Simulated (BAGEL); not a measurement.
# S2 (SMILES S=S): a chain of runs

We compute a structure relaxation (UHF/cc-pVTZ), then the energy (ROHF/cc-pVTZ) of S2. 

The calculation is run with BAGEL 1.2.2.

4 further runs of the same task are left out: 2 that didn't finish, 2 set aside as unsound or not needed.

**1. Starting point**

S2 has 2 atoms, charge 0, and is taken as a triplet. SMILES: `S=S`. All atoms were displaced at random from a relaxed shape. The run starts from this shape.

Bond lengths: S1–S2 1.913 Å.

**2. A geometry optimisation at UHF/cc-pVTZ (density fitting with tzvpp-jkfit, max step 0.1) (run 1)**

calc.json

```json
{ "bagel" : [

{
  "title" : "molecule",
  "basis" : "cc-pvtz.json",
  "df_basis" : "tzvpp-jkfit",
  "angstrom" : "true",
  "geometry" : [
    { "atom" : "S", "xyz" : [      -0.035344,       0.033035,       0.001148 ] },
    { "atom" : "S", "xyz" : [      -0.020419,      -0.003729,       1.913370 ] }
  ]
},

{
  "title" : "optimize",
  "opttype" : "energy",
  "algorithm" : "nr",
  "maxstep" : 0.1,
  "maxiter" : 40,
  "method" : [
    {
      "title" : "uhf",
      "nopen" : 2
    }
  ]
}

]}
```

The basis set cc-pVTZ is read from a file made from the Basis Set Exchange's data (not shown).

Command:

```console
$ BAGEL_NUM_THREADS=1 BAGEL calc.json > calc.out
```

What it wrote:

```text
* using 1 threads per process

  ===============================================================
  ===============================================================

  *** Geometry ***

  { "atom" : "S", "xyz" : [     -0.066790,      0.062427,      0.002169 ] },
  { "atom" : "S", "xyz" : [     -0.038586,     -0.007047,      3.615745 ] },

  Number of auxiliary basis functions:      256

  Since a DF basis is specified, we compute 2- and 3-index integrals:
    o Being stored without compression. Storage requirement is 0.009 GB

  Number of basis functions:       68
  Number of electrons      :       32

    * METHOD: MOLECULE                             0.05

    o Connectivitiy analysis
       bond:       0     1     bond length    3.6144 bohr
      Nonredundant internal coordinate generated (dim = 1)
    * Use approximate Hessian for optimization

  *** Open-shell HF ***

  === Nuclear Repulsion ===
    70.8287072082

      * DIIS with orbital gradients will be used.

  === UHF iteration (cc-pvtz.json) ===
      0       -795.06877767          0.00863875           0.03
      1       -795.09102049          0.00381170           0.03
      2       -795.09462425          0.00115720           0.04
      3       -795.09536307          0.00049247           0.04
      4       -795.09562406          0.00004293           0.04
      5       -795.09564577          0.00001586           0.04
      6       -795.09565094          0.00000542           0.04
      7       -795.09565139          0.00000264           0.04
      8       -795.09565147          0.00000052           0.04
      9       -795.09565147          0.00000014           0.03
     10       -795.09565147          0.00000005           0.04
     11       -795.09565147          0.00000001           0.04
     12       -795.09565147          0.00000000           0.04
    * SCF iteration converged.

    * S^2 (UHF) is 2.0527

    * Permanent dipole moment:
           (    0.000000,    -0.000000,     0.000000) a.u.

  * Gradient computed with                              0.36

  === Convergence status ===

                         Maximum     Tolerance   Converged?
  * Gradient            0.028451      0.000010           No
  * Displacement        0.019238      0.000040           No
  * Energy change    -795.095651      0.000001           No

  *** Geometry optimization started ***
     iter         energy               grad rms       time

      1       -795.09565147          0.01642960        0.88
      2       -795.09649197          0.00866501        0.61
      3       -795.09678627          0.00092151        0.58
      4       -795.09678940          0.00004461        0.63
      5       -795.09678941          0.00000021        0.43

  *** Geometry ***

  { "atom" : "S", "xyz" : [     -0.066488,      0.061682,      0.040908 ] },
  { "atom" : "S", "xyz" : [     -0.038889,     -0.006302,      3.577007 ] },

    * METHOD: OPTIMIZE                             3.13

  ===============================================================
```

It took 3.6 s on 1 thread of Intel Xeon 6975P-C (Granite Rapids), shared host; peak memory 0.14 GiB.

Steps, from the record of the run:

| step | energy from the first frame kept (eV) | largest force (eV/Å) |
| --- | --- | --- |
| 0 | 0.0000 | 1.4633 |
| 1 | -0.0229 | 0.7718 |
| 2 | -0.0309 | 0.0821 |
| 3 | -0.0310 | 0.0040 |
| 4 | -0.0310 | 0.0000 |

After the run. Bond lengths: S1–S2 1.872 Å.

**3. The energy at ROHF/cc-pVTZ (density fitting with tzvpp-jkfit) (run 2)**

calc.json

```json
{ "bagel": [

{
  "title": "molecule",
  "basis": "cc-pvtz.json",
  "df_basis": "tzvpp-jkfit",
  "angstrom": "true",
  "geometry": [
    { "atom": "S", "xyz": [      -0.035184,       0.032641,       0.021648 ] },
    { "atom": "S", "xyz": [      -0.020579,      -0.003335,       1.892871 ] }
  ]
},

{
  "title": "rohf",
  "nopen": 2
},

{
  "title": "print",
  "file": "orbitals.molden",
  "orbitals": "true"
}

]}
```

The basis set cc-pVTZ is read from a file made from the Basis Set Exchange's data (not shown).

Command:

```console
$ BAGEL_NUM_THREADS=1 BAGEL calc.json > calc.out
```

What it wrote:

```text
* using 1 threads per process

  ===============================================================
  ===============================================================

  *** Geometry ***

  { "atom" : "S", "xyz" : [     -0.066488,      0.061683,      0.040909 ] },
  { "atom" : "S", "xyz" : [     -0.038889,     -0.006302,      3.577008 ] },

  Number of auxiliary basis functions:      256

  Since a DF basis is specified, we compute 2- and 3-index integrals:
    o Being stored without compression. Storage requirement is 0.009 GB

  Number of basis functions:       68
  Number of electrons      :       32

    * METHOD: MOLECULE                             0.06

  *** Open-shell HF ***

  === Nuclear Repulsion ===
    72.3805830857

      * DIIS with orbital gradients will be used.

  === ROHF iteration (cc-pvtz.json) ===
      0       -795.06939935          0.00903364           0.04
      1       -795.08098278          0.00397026           0.04
      2       -795.08199338          0.00121074           0.04
      3       -795.08213128          0.00047574           0.04
      4       -795.08214949          0.00003940           0.04
      5       -795.08215151          0.00001205           0.03
      6       -795.08215200          0.00000090           0.03
      7       -795.08215223          0.00000018           0.04
      8       -795.08215226          0.00000002           0.04
      9       -795.08215227          0.00000001           0.04
    * SCF iteration converged.

    * S^2 (ROHF) is 2.0000

    * Permanent dipole moment:
           (   -0.000000,     0.000000,    -0.000000) a.u.

    * METHOD: ROHF                                 0.42

    * METHOD: PRINT                                0.01

  ===============================================================
```

Wall time 0.87 s (1 thread of Intel Xeon 6975P-C (Granite Rapids), shared host); peak memory 0.14 GiB.

**4. Results**

| quantity | value |
| --- | --- |
| run 1, UHF/cc-pVTZ: total energy at the end | -795.09679 Eh |
| run 1, UHF/cc-pVTZ: bond length | 1.872 Å |
| run 2, ROHF/cc-pVTZ: total energy | -795.08215 Eh |
| run 2, ROHF/cc-pVTZ: dipole moment | 0.00 D |
| run 2, ROHF/cc-pVTZ: ⟨S²⟩ | 2.000 |

In words: The optimisation (run 1, UHF/cc-pVTZ) took 5 steps and changed the energy by -0.031 eV.
